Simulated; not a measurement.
## Volume per atom (Å³) in related cells

A. Zr (hcp, P6₃/mmc)
B. Hf (hcp, P6₃/mmc)

Computed with an electronic-structure code (plane waves, PAW), the program's default PAW set. Each column's cells are at rest at that level. The structures are the rest points that the relaxations reached, not proven lowest.

| cell | PBE | r2SCAN (own geometry) |
|---|---|---|
| A | 23.40 | 23.52 |
| B | 22.55 | 22.36 |

With PBE the value of A exceeds that of B by 0.85 Å³. With r2SCAN (own geometry) the value of A exceeds that of B by 1.16 Å³.

The program is a first-principles code.
